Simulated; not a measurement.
Z-matrix (Å, degrees):
```
C
O 1 1.407
H 1 1.094 2 112.2
H 1 1.091 2 106.9 3 120.1
H 1 1.099 2 111.0 3 -121.5
C 2 1.403 1 114.7 3 66.5
C 6 1.510 2 114.5 1 -84.5
H 6 1.095 2 106.3 1 156.5
H 6 1.100 2 110.8 1 39.5
O 7 1.414 6 109.8 2 74.2
H 7 1.098 6 108.6 2 -47.6
H 7 1.100 6 108.1 2 -164.8
H 10 0.959 7 108.7 6 -174.2
```

Charge 0, multiplicity 1.

**Question.** List the PBE0/def2-TZVPP orbital energies in eV. (An estimate is asked.)

**Answer.** Computed: Occupied: -522.71, -522.54, -279.38, -279.27, -278.85, -29.05, -28.58, -21.17, -18.92, -16.75, -14.91, -13.86, -12.96, -12.78, -11.95, -11.14, -10.55, -9.77, -8.86, -8.08, -7.15. Lowest empty: 1.00, 1.99, 2.23, 2.83, 3.05, 3.28, 3.55, 3.84.
